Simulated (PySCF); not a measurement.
# C5H12S (2-methyl-1-butanethiol) at 3 levels

Aim: a comparison of 3 runs (HF/STO-3G, HF/3-21G, B3LYP/6-31G*) of C5H12S (2-methyl-1-butanethiol). Input form: a Python script.

Program for the calculation: PySCF 2.14.0.

### 1 Starting point

C5H12S: 18 atoms, total charge 0, spin state singlet. SMILES: `CCC(C)CS`. One bond was lengthened or shortened from a relaxed shape.

Some bond lengths: C1–C2 1.524 Å, C2–C3 1.532 Å, C3–C4 1.528 Å, C3–C5 1.527 Å, C5–S6 1.825 Å, C1–H7 1.087 Å, C1–H8 1.087 Å, C1–H9 1.088 Å, C2–H10 1.093 Å, C2–H11 1.093 Å, C3–H12 1.262 Å, C4–H13 1.088 Å, C4–H14 1.088 Å, C4–H15 1.086 Å, C5–H16 1.091 Å, C5–H17 1.090 Å. Some angles: C1–C2–C3 113.3°, C2–C3–C4 111.9°, C2–C3–C5 110.5°, C4–C3–C5 108.7°, C3–C5–S6 113.6°, C1–C2–H10 108.7°, C1–C2–H11 109.5°, C3–C2–H10 108.4°, C3–C2–H11 109.0°, C2–C1–H7 110.1°.

### 2 The energy at HF/STO-3G (run 1)

The input, start.xyz:

```xyz
18
C5H12S
C     -1.762101    -1.221419    -0.202277
C     -0.279091    -1.099259     0.125623
C      0.233599     0.343661     0.088923
C     -0.319941     1.174761     1.245213
C      1.759249     0.370741     0.151513
S      2.564469    -0.406139    -1.290837
H     -2.051051    -2.269199    -0.238517
H     -2.374581    -0.728949     0.548743
H     -1.977871    -0.774639    -1.170727
H      0.289479    -1.686229    -0.599627
H     -0.087651    -1.520329     1.115533
H     -0.130300     0.871800    -0.997600
H     -0.037891     0.732731     2.198523
H      0.069339     2.190141     1.208233
H     -1.403691     1.226601     1.194553
H      2.133119     1.392921     0.221333
H      2.120589    -0.195939     1.009653
H      2.061129     0.427801    -2.199327
```

The input, calc.py:

```python
from pyscf import gto

molecule = gto.Mole()
molecule.atom = 'start.xyz'
molecule.verbose = 3
molecule.basis = 'sto-3g'
molecule.max_memory = 1860
molecule.build()

hf = molecule.RHF()
hf.conv_tol = 1e-10
hf.kernel()
if not hf.converged:
    hf = hf.newton().run(hf.mo_coeff, hf.mo_occ)

etot = hf.e_tot
print('E = %.10f Eh' % etot)
```

The run is started by

```bash
$ OMP_NUM_THREADS=1 python calc.py
```

Standard output:

```text
converged SCF energy = -587.193654390133
E = -587.1936543901 Eh
```

It took 1.9 s on 1 thread of Intel Xeon at 2.70GHz, shared host; peak memory 0.12 GiB.

### 3 The energy at HF/3-21G (run 2)

The input, run.py:

```python
from pyscf import gto, scf

mol = gto.Mole()
mol.atom = '''
C       -1.762101      -1.221419      -0.202277
C       -0.279091      -1.099259       0.125623
C        0.233599       0.343661       0.088923
C       -0.319941       1.174761       1.245213
C        1.759249       0.370741       0.151513
S        2.564469      -0.406139      -1.290837
H       -2.051051      -2.269199      -0.238517
H       -2.374581      -0.728949       0.548743
H       -1.977871      -0.774639      -1.170727
H        0.289479      -1.686229      -0.599627
H       -0.087651      -1.520329       1.115533
H       -0.130300       0.871800      -0.997600
H       -0.037891       0.732731       2.198523
H        0.069339       2.190141       1.208233
H       -1.403691       1.226601       1.194553
H        2.133119       1.392921       0.221333
H        2.120589      -0.195939       1.009653
H        2.061129       0.427801      -2.199327
'''
mol.spin = 0
mol.verbose = 3
mol.max_memory = 1860
mol.basis = '3-21g'
mol.build()

myscf = scf.RHF(mol)
myscf.conv_tol = 1e-10
myscf.kernel()
if not myscf.converged:
    myscf = myscf.newton().run(myscf.mo_coeff, myscf.mo_occ)

energy = myscf.e_tot
print(f'total energy: {energy:.8f} hartree')
```

The run is started by

```bash
$ OMP_NUM_THREADS=1 python run.py
```

Standard output:

```text
converged SCF energy = -590.788946843831
total energy: -590.78894684 hartree
```

Run time: 1.7 s. Hardware: 1 thread of Intel Xeon at 2.70GHz, shared host; peak memory 0.14 GiB.

### 4 The energy at B3LYP/6-31G(d) (spherical functions) (run 3)

The input, run.py:

```python
from pyscf import gto, dft

mol = gto.Mole()
mol.atom = '''
C     -1.762101    -1.221419    -0.202277
C     -0.279091    -1.099259     0.125623
C      0.233599     0.343661     0.088923
C     -0.319941     1.174761     1.245213
C      1.759249     0.370741     0.151513
S      2.564469    -0.406139    -1.290837
H     -2.051051    -2.269199    -0.238517
H     -2.374581    -0.728949     0.548743
H     -1.977871    -0.774639    -1.170727
H      0.289479    -1.686229    -0.599627
H     -0.087651    -1.520329     1.115533
H     -0.130300     0.871800    -0.997600
H     -0.037891     0.732731     2.198523
H      0.069339     2.190141     1.208233
H     -1.403691     1.226601     1.194553
H      2.133119     1.392921     0.221333
H      2.120589    -0.195939     1.009653
H      2.061129     0.427801    -2.199327
'''
mol.spin = 0
mol.verbose = 4
mol.charge = 0
mol.max_memory = 1860
mol.basis = '6-31g*'
mol.build()

mf = dft.RKS(mol, xc='b3lyp')
mf.grids.level = 5
mf.conv_tol = 1e-10
mf.kernel()
if not mf.converged:
    mf = mf.newton().run(mf.mo_coeff, mf.mo_occ)

energy = mf.e_tot
print(f'total energy: {energy:.8f} hartree')
```

The run is started by

```bash
$ OMP_NUM_THREADS=1 python run.py
```

Standard output:

```text
PySCF version 2.14.0

[... 86 lines left out ...]
converged SCF energy = -595.93412942249
total energy: -595.93412942 hartree
```

It took 47 s on 1 thread of Intel Xeon at 2.70GHz, shared host; peak memory 0.63 GiB.

### 5 Overview of the runs

```
run                               level  integration grid  energy (Eh)  dipole moment (D)  HOMO energy (eV)  LUMO energy (eV)  wall time
  1                           HF/STO-3G                 –  -587.193654               0.97             -6.92             12.03      1.9 s
  2                            HF/3-21G                 –  -590.788947               2.12             -9.66              5.25      1.7 s
  3  B3LYP/6-31G* (spherical functions)                 5  -595.934129               1.76             -6.30              0.86       47 s
```

### 6 Outcome

| quantity | value |
| --- | --- |
| run 3: total energy | -595.93413 Eh |
| run 3: dipole moment | 1.76 D |
| run 3: HOMO energy | -6.30 eV |
| run 3: LUMO energy | 0.86 eV |
| run 3: HOMO–LUMO gap | 7.16 eV |

The dipole moment (its size) runs from 0.97 D (HF/STO-3G) to 2.12 D (HF/3-21G). The HOMO–LUMO gap runs from 7.16 eV (B3LYP/6-31G*) to 18.95 eV (HF/STO-3G). The two ends differ in method and basis. In run 1 the basis is minimal, so the values are rough. All runs together took 50 s, the longest 47 s.
